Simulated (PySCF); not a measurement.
Match each property card to its molecule.

Structures:
1. `[CH2]=[Nb]([CH3])([CH3])[CH3]` (C4H11Nb)
2. `B(F)F` (BF2H)
3. `C[CH2][Sn]([SiH3])([SiH3])[SiH3]` (C2H14Si3Sn)
4. `C[C@]1(F)CC1(F)F` (C4H5F3)
5. `O=C(Cl)C1=CC=CS1` (C5H3ClOS)

Card P (geometry PBE0-D3(BJ)/def2-TZVP):
* Rotational constants A, B, C: 3.163, 1.039, 0.782 GHz
* Isotropic shieldings of nuclei other than C and H, by class (GIAO B97-2/pcSseg-2): -194 (1 O), 250 (1 S), 528 (1 Cl) ppm
* 13C chemical shifts (computed TMS as zero) by class (GIAO B97-2/pcSseg-2): 170.5 (1 C), 146.9 (1 C), 146.4 (1 C), 146.2 (1 C), 133.5 (1 C) ppm
* HOMO energy (B97-2/pcSseg-2): -7.52 eV

Card Q (geometry PBE0-D3(BJ)/def2-SVP):
- Rotational constants A, B, C: 73.777, 10.501, 9.193 GHz
- Static isotropic polarisability (CAM-B3LYP/def2-SVPD): 16.4 au
- Vertical ionisation energy (ΔSCF CAM-B3LYP/def2-SVPD): 14.30 eV
- Isotropic shieldings of nuclei other than C and H, by class (GIAO PBE/pcSseg-2): 71 (1 B), 214 (2 F) ppm
- Lowest singlet excitation (TDDFT CAM-B3LYP/def2-SVPD): 8.64 eV (143 nm, f = 0.050)
- Lowest triplet excitation (Tamm–Dancoff) (TDA CAM-B3LYP/def2-SVPD): 7.60 eV

Card R (geometry PBE0-D3(BJ)/def2-SVP):
* Rotational constants A, B, C: 2.867, 2.607, 2.427 GHz
* Static isotropic polarisability (CAM-B3LYP/def2-SVPD): 100.3 au
* Dipole moment (CAM-B3LYP/def2-SVPD): 1.05 D
* Lowest triplet excitation (Tamm–Dancoff) (TDA CAM-B3LYP/def2-SVPD): 2.39 eV
* Lowest singlet excitation (TDDFT CAM-B3LYP/def2-SVPD): 2.72 eV (455 nm, f = 0.001)

Card S (geometry PBE0-D3(BJ)/def2-SVP):
- Rotational constants A, B, C: 3.668, 2.546, 1.966 GHz
- Static isotropic polarisability (PBE0/def2-SVPD): 49.1 au
- Lowest singlet excitation (TDDFT PBE0/def2-SVPD): 7.60 eV (163 nm, f = 0.008)
- Lowest triplet excitation (Tamm–Dancoff) (TDA PBE0/def2-SVPD): 7.13 eV
- Vertical ionisation energy (ΔSCF PBE0/def2-SVPD): 10.54 eV
- 13C chemical shifts (computed TMS as zero) by class (GIAO PBE0/pcSseg-1): 112.7 (1 C), 75.8 (1 C), 23.5 (1 C), 17.1 (1 C) ppm

Card T (geometry PBE0-D3(BJ)/def2-SVP):
* Rotational constants A, B, C: 0.973, 0.857, 0.768 GHz
* Static isotropic polarisability (CAM-B3LYP/def2-SVPD): 166.4 au
* 13C chemical shifts (computed TMS as zero) by class (GIAO B3LYP/pcSseg-1 (def2-TZVP on Sn)): 16.4 (1 C), 10.7 (1 C) ppm
* Dipole moment (CAM-B3LYP/def2-SVPD): 0.94 D
* Lowest triplet excitation (Tamm–Dancoff) (TDA CAM-B3LYP/def2-SVPD): 5.45 eV
* Isotropic shieldings of nuclei other than C and H, by class (GIAO B3LYP/pcSseg-1 (def2-TZVP on Sn)): 442 (3 Si) ppm
* Lowest singlet excitation (TDDFT CAM-B3LYP/def2-SVPD): 6.15 eV (202 nm, f = 0.035)

Species are written as SMILES; each is one conformer at its optimised geometry, gas phase (atoms past krypton carry core potentials, spin–orbit coupling is left out); the electronic structure was computed with PySCF and density fitting. NMR classes are plain means over equivalent atoms (diastereotopic ones count apart unless rotation or inversion swaps them), as if these changed places fast.

**Question.** Which card belongs to which structure?

**Answer.** P = 5, Q = 2, R = 1, S = 4, T = 3. What ties each card to its structure:
- 1 (card R), C4H11Nb, monoisotopic mass 152.0 u, 5 heavy atoms: an asymmetric top with C = 2.427 GHz; polarisability 100.3 au for 76 electrons; dipole 1.05 D.
- 2 (card Q), BF2H, monoisotopic mass 50.0 u, 3 heavy atoms: an asymmetric top with C = 9.193 GHz, the highest such constant on the cards; polarisability 16.4 au for 24 electrons.
- 3 (card T), C2H14Si3Sn, monoisotopic mass 241.9 u, 6 heavy atoms: 2 C in 2 classes; the least shielded carbon (16.4 ppm) is a carbon bonded to C and 3 H; an asymmetric top with C = 0.768 GHz, the lowest such constant on the cards; polarisability 166.4 au for 118 electrons; dipole 0.94 D. NMR values of atoms bound to Sn lack the spin–orbit term that these neighbours bring.
- 4 (card S), C4H5F3, monoisotopic mass 110.0 u, 7 heavy atoms: 4 C in 4 classes; the least shielded carbon (112.7 ppm) is a CF2 carbon; an asymmetric top with C = 1.966 GHz; polarisability 49.1 au for 56 electrons.
- 5 (card P), C5H3ClOS, monoisotopic mass 146.0 u, 8 heavy atoms: 5 C in 5 classes; the least shielded carbon (170.5 ppm) is an acyl halide carbon; an asymmetric top with C = 0.782 GHz.

Cost: 13 timed runs behind this (inputs of 4 to 20 atoms) took 3 s to 15 min of wall time each (median 62 s), on one thread of various Arm Neoverse and Intel Xeon processors (where recorded). For example: PBE/pcSseg-2 NMR shielding (4 atoms), 5 s; PBE0/pcSseg-1 NMR shielding (12 atoms), 9.5 s; B97-2/pcSseg-2 NMR shielding (11 atoms), 62 s; B3LYP/pcSseg-1 Sn:def2-TZVP NMR shielding (20 atoms), 71 s; TDDFT CAM-B3LYP/def2-SVPD (3 runs, 4 to 20 atoms), 4.6 s to 4.4 min each; PBE0-D3(BJ)/def2-TZVP geometry optimisation (11 atoms), 6.1 min. This isn't a like-for-like benchmark. Some hosts were shared with other jobs.
